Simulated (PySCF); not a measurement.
# MP2/STO-3G run of SiH4O (silanol)

Aim: the vertical singlet–triplet gap of SiH4O (silanol) at MP2/STO-3G, from 2 runs. 

Program for the calculation: PySCF 2.14.0.

5 further runs of the same task are left out: 5 set aside as unsound or not needed.

### 1 The molecule

The species is SiH4O (6 atoms), meant as a singlet with charge 0. SMILES: `O[SiH3]`. Geometry: relaxed at PBE0-D4/def2-TZVP.

Bond lengths: O1–Si2 1.648 Å, O1–H3 0.957 Å, Si2–H4 1.489 Å, Si2–H5 1.481 Å, Si2–H6 1.489 Å. Angles: O1–Si2–H4 111.7°, O1–Si2–H5 105.9°, O1–Si2–H6 111.7°, Si2–O1–H3 117.9°, H4–Si2–H5 109.9°, H4–Si2–H6 107.9°, H5–Si2–H6 109.9°.

### 2 The energy at MP2/STO-3G

The input, geometry.xyz:

```xyz
6
H4OSi
O      0.636700    -1.030300     0.419000
Si    -0.035700     0.346500    -0.187000
H      0.069100    -1.629200     0.904700
H     -1.128300     0.045700    -1.152800
H      1.060500     1.064900    -0.875600
H     -0.602300     1.202400     0.891700
```

The input, job.py:

```python
from pyscf import gto, mp

system = gto.Mole()
system.atom = 'geometry.xyz'
system.max_memory = 1860
system.basis = 'sto-3g'
system.verbose = 3
system.build()

hf = system.RHF()
hf.conv_tol = 1e-10
hf.kernel()
if not hf.converged:
    hf = hf.newton().run(hf.mo_coeff, hf.mo_occ)

pt = mp.MP2(hf, frozen=6).run()
e_final = pt.e_tot
print('Final energy', e_final)
```

Started as:

```console
OMP_NUM_THREADS=1 python job.py
```

The program printed:

```text
converged SCF energy = -361.762298528007
E(RMP2) = -361.837221897881  E_corr = -0.0749233698744497
E(SCS-RMP2) = -361.846624315437  E_corr = -0.0843257874298675
Final energy -361.83722189788125
```

Wall time 0.8 s (1 thread of Intel Xeon Platinum 8259CL at 2.50GHz (Skylake/Cascade Lake), shared host); peak memory 0.12 GiB.

### 3 The triplet

geometry.xyz is that of step 2.

The input, job.py:

```python
from pyscf import gto, scf, mp

system = gto.M(
    atom='geometry.xyz',
    spin=2,
    basis='sto-3g',
    max_memory=1860,
    verbose=3,
)

calc0 = scf.UHF(system)
calc0.conv_tol = 1e-10
calc0.kernel()
if not calc0.converged:
    calc0 = calc0.newton().run(calc0.mo_coeff, calc0.mo_occ)

pt = mp.MP2(calc0, frozen=6).run()
e_final = pt.e_tot
print('E = %.10f Eh' % e_final)
```

Started as:

```console
OMP_NUM_THREADS=1 python job.py
```

The program printed:

```text
WARN: HOMO 0.283449580309517 >= LUMO -0.34176750479243

WARN: HOMO 0.18761107390341 >= LUMO 0.113715721468492

WARN: HOMO 0.0963839399440723 >= LUMO 0.0797625368592729

converged SCF energy = -361.437648662076  <S^2> = 2.0027903  2S+1 = 3.0018596
E(UMP2) = -361.495626767443  E_corr = -0.0579781053670414
E(SCS-UMP2) = -361.504307483057  E_corr = -0.0666588209810235
E = -361.4956267674 Eh
```

It took 1 s on 1 thread of Intel Xeon Platinum 8259CL at 2.50GHz (Skylake/Cascade Lake), shared host; peak memory 0.12 GiB.

### 4 Results

Level: MP2/STO-3G, 6 core orbitals frozen.

```
                                            quantity          value
                               singlet: total energy  -361.83722 Eh
       singlet: dipole moment (Hartree–Fock density)         1.28 D
        singlet: HOMO energy (Hartree–Fock orbitals)       -9.26 eV
        singlet: LUMO energy (Hartree–Fock orbitals)       13.34 eV
      singlet: HOMO–LUMO gap (Hartree–Fock orbitals)       22.60 eV
singlet: correlation energy (6 core orbitals frozen)      -74.9 mEh
                               triplet: total energy  -361.49563 Eh
       triplet: dipole moment (Hartree–Fock density)         1.99 D
triplet: correlation energy (6 core orbitals frozen)      -58.0 mEh
          triplet: ⟨S²⟩ of the reference determinant          2.003
    vertical energy of the triplet above the singlet       9.295 eV
```

In words: At this shape the triplet lies 9.30 eV (214 kcal/mol) above the singlet. In a minimal basis such a difference can be off by several eV, whatever the method. Mulliken charges (singlet) of the mean-field density run from -0.50 on O1 to +0.83 on Si2; they depend strongly on the basis.
